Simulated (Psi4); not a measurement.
# UHF/cc-pVTZ (sweep point 2) run of HO2 (hydroperoxy)

Aim: the vertical ionisation energy of HO2 (hydroperoxy) at UHF/cc-pVTZ (sweep point 2), from 2 runs. Input form: a Python script.

The calculation is run with Psi4 1.11.

## (1) The structure to begin with

The species is HO2 (3 atoms), meant as a doublet with charge 0. SMILES: `[O]O`. Geometry: relaxed at PBE0-D4/def2-TZVP.

Bond lengths: O1–O2 1.309 Å, O2–H3 0.975 Å. Angles: O1–O2–H3 105.8°.

## (2) The energy at UHF/cc-pVTZ (sweep point 2)

The input, ho2.py:

```python
import psi4

psi4.set_memory('1600 MB')
psi4.set_num_threads(1)
psi4.core.set_output_file('ho2.out', False)

geom = psi4.geometry("""
0 2
O     -0.355150     0.941950    -0.088650
O     -0.244540    -0.359400    -0.172440
H      0.599690    -0.582550     0.261090
symmetry c1
""")

psi4.set_options(dict(basis='cc-pVTZ', reference='uhf', puream=True, scf_type='pk', maxiter=100))

result = psi4.energy("hf", molecule=geom)
print(f'total energy {result:.8f} hartree = {result * 27.211386:.5f} eV')
```

On the command line:

```bash
$ python ho2.py
```

ho2.out:

```text
[...]
  Running in c1 symmetry.
[...]
  Nuclear repulsion =   32.530556905833272
[...]
  Multiplicity = 2
[...]
  Nalpha       = 9
  Nbeta        = 8
[...]
    Number of basis functions: 74
[...]
   @UHF iter   1:  -150.17499621196146   -7.32431e-01   4.23645e-03 DIIS/ADIIS
[...]
   @UHF iter  12:  -150.23710674392302   -3.48759e-08   6.86419e-07 DIIS
[...]
   @S^2 Observed:                7.614512561E-01
[...]
    Orbital Energies [Eh]
    ---------------------
    Alpha Occupied:
       1A    -20.680132     2A    -20.669965     3A     -1.585201
       4A     -1.200066     5A     -0.774051     6A     -0.757994
       7A     -0.677222     8A     -0.519583     9A     -0.514555
    Alpha Virtual:
      10A      0.137356    11A      0.334768    12A      0.548772
      13A      0.659863    14A      0.704803    15A      0.733086
      16A      0.747699    17A      0.802419    18A      0.809824
      19A      0.874838    20A      0.949304    21A      1.115925
      22A      1.319007    23A      1.505125    24A      1.553367
      25A      1.645003    26A      1.742568    27A      1.755461
[...]
  @UHF Final Energy:  -150.23710674392302
   => Energetics <=
    Nuclear Repulsion Energy =             32.5305569058332722
    One-Electron Energy =                -271.7764320834579621
    Two-Electron Energy =                  89.0087684337016753
    Total Energy =                       -150.2371067439230217
  UHF NO Occupations:
  HONO-2 :    7  A 1.9979395
  HONO-1 :    8  A 1.9974065
[...]
 Multipole Moments:
 ------------------------------------------------------------------------------------
     Multipole            Electronic (a.u.)      Nuclear  (a.u.)        Total (a.u.)
 ------------------------------------------------------------------------------------
 L = 1.  Multiply by 2.5417464519 to convert [e a0] to [Debye]
 Dipole X            :         -0.1736540            0.8880226            0.7143686
 Dipole Y            :          0.4465223           -0.7976444           -0.3511221
 Dipole Z            :         -0.0000000           -0.0000000           -0.0000000
 Magnitude           :                                                    0.7959957
[...]
```

On the terminal:

```text
total energy -150.23710674 hartree = -4088.15990 eV
```

Run time: 3.6 s. Hardware: 1 thread of Intel Xeon at 2.70GHz, shared host; peak memory 0.27 GiB.

## (3) The singlet cation, same level

The input, run.py:

```python
import psi4

psi4.set_memory('1600 MB')
psi4.set_num_threads(1)
psi4.set_output_file('output.dat', False)

geom = psi4.geometry("""
1 1
O     -0.355150     0.941950    -0.088650
O     -0.244540    -0.359400    -0.172440
H      0.599690    -0.582550     0.261090
symmetry c1
""")

psi4.set_options({
    'basis': 'cc-pVTZ',
    'reference': 'rhf',
    'puream': True,
    'scf_type': 'pk',
})

e_tot = psi4.energy("scf", molecule=geom)
print(f'scf energy: {e_tot:.10f} Eh')
for k, v in sorted(psi4.core.scalar_variables().items()):
    print(f'{k:45s} {v:18.10f}')
```

On the command line:

```bash
$ python run.py
```

output.dat:

```text
[...]
  Running in c1 symmetry.
[...]
  Nuclear repulsion =   32.530556905833272
[...]
  Multiplicity = 1
[...]
  Nalpha       = 8
  Nbeta        = 8
[...]
    Number of basis functions: 74
[...]
   @RHF iter   1:  -149.68250952190633   -2.39944e-01   5.92217e-03 ADIIS/DIIS
[...]
   @RHF iter   9:  -149.77046016965824   -1.05559e-07   8.64604e-07 DIIS
[...]
    Orbital Energies [Eh]
    ---------------------
    Doubly Occupied:
       1A    -21.197461     2A    -21.156500     3A     -1.998228
       4A     -1.579568     5A     -1.200218     6A     -1.107402
       7A     -1.009245     8A     -0.949453
[...]
  @RHF Final Energy:  -149.77046016965824
   => Energetics <=
    Nuclear Repulsion Energy =             32.5305569058332722
    One-Electron Energy =                -264.2058980788435747
    Two-Electron Energy =                  81.9048810033520738
    Total Energy =                       -149.7704601696582358
[...]
 Multipole Moments:
 ------------------------------------------------------------------------------------
     Multipole            Electronic (a.u.)      Nuclear  (a.u.)        Total (a.u.)
 ------------------------------------------------------------------------------------
 L = 1.  Multiply by 2.5417464519 to convert [e a0] to [Debye]
 Dipole X            :         -0.0431207            0.8880226            0.8449018
 Dipole Y            :          0.4344377           -0.7976444           -0.3632068
 Dipole Z            :         -0.0000000           -0.0000000           -0.0000000
 Magnitude           :                                                    0.9196620
[...]
```

Standard output:

```text
scf energy: -149.7704601697 Eh
CURRENT ENERGY                                   -149.7704601697
CURRENT REFERENCE ENERGY                         -149.7704601697
DD SOLVATION ENERGY                                 0.0000000000
HF KINETIC ENERGY                                 149.2387305230
HF POTENTIAL ENERGY                              -299.0091906927
HF TOTAL ENERGY                                  -149.7704601697
HF VIRIAL RATIO                                     2.0035629467
NUCLEAR REPULSION ENERGY                           32.5305569058
ONE-ELECTRON ENERGY                              -264.2058980788
PCM POLARIZATION ENERGY                             0.0000000000
PE ENERGY                                           0.0000000000
SCF ITERATION ENERGY                             -149.7704601697
SCF ITERATIONS                                      9.0000000000
SCF TOTAL ENERGY                                 -149.7704601697
TWO-ELECTRON ENERGY                                81.9048810034
```

It took 3.3 s on 1 thread of Intel Xeon at 2.70GHz, shared host; peak memory 0.27 GiB.

## (4) Outcome

Level: UHF/cc-pVTZ (sweep point 2).

| quantity | value |
| --- | --- |
| doublet HO2: total energy | -150.23711 Eh |
| doublet HO2: dipole moment | 2.02 D |
| doublet HO2: HOMO energy (highest over α and β) | -13.04 eV |
| doublet HO2: LUMO energy (lowest over α and β) | 3.57 eV |
| doublet HO2: ⟨S²⟩ | 0.761 |
| singlet cation: total energy | -149.77046 Eh |
| singlet cation: HOMO energy | -25.84 eV |
| singlet cation: LUMO energy | -10.57 eV |
| singlet cation: HOMO–LUMO gap | 15.27 eV |
| vertical ionisation energy (to the singlet cation) | 12.698 eV |

The vertical ionisation energy comes to 12.70 eV (1225 kJ/mol). Only the singlet of the ionised species was computed; a triplet could lie lower.
